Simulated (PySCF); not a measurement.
# The electron affinity along group 16

Calculated with PySCF 2.14 from differences of total energies of unrestricted determinants, without spin-orbit coupling. Values in eV. The last column holds reference values (measured affinities from photodetachment; the arrow runs from anion to atom). Unmarked ones compare directly (S terms, centres of terms, or small fine structure); those marked * lie between the lowest fine-structure levels and include a spin-orbit shift.

| element | configurations | UHF | LDA | r2SCAN | MP2 (valence) | SCS-MP2 (valence) | MP2 (valence and next inner shell) | reference |
| --- | --- | --- | --- | --- | --- | --- | --- | --- |
| O (aug-cc-pCVTZ-DK with one added diffuse shell each of s, p, d, f type, spin-free X2C) | [He] 2s2 2p5 → [He] 2s2 2p4 | -0.569 | 2.104 | 1.549 | 1.431 | 1.396 | 1.434 | 1.461 |
| S (aug-cc-pCVTZ-DK with one added diffuse shell each of s, p, d, f type, spin-free X2C) | [Ne] 3s2 3p5 → [Ne] 3s2 3p4 | 0.874 | 2.390 | 2.112 | 1.928 | 1.925 | 1.930 | 2.077 * |
| Te (aug-cc-pwCVTZ-DK3 with one added diffuse shell each of s, p, d, f type, spin-free X2C) | [Kr] 4d10 5s2 5p5 → [Kr] 4d10 5s2 5p4 | 1.055 | 2.325 | 2.038 | 1.857 | 1.858 | 1.917 | 1.971 * |
| Po (aug-cc-pwCVTZ-DK3 with one added diffuse shell each of s, d, f type, spin-free X2C) | [Xe] 4f14 5d10 6s2 6p5 → [Xe] 4f14 5d10 6s2 6p4 | 0.918 | 2.225 | 1.878 | 1.705 | 1.709 | 1.818 | n/a |

The highest occupied level of the anion is positive for O⁻ at LDA, r2SCAN; S⁻ at LDA, r2SCAN; Te⁻ at LDA, r2SCAN; Po⁻ at LDA, r2SCAN, so there the basis helps to hold the electron.

For Po a determinant mixes LS terms or the coupling is close to jj, so these rows are model values.

"Valence" correlates the outer s and p shells and, in groups 3 to 12 and the f block, the outer d or f shell, open or full, or the next shell where the ion has no valence electron left; the wider scheme adds the next inner shell.
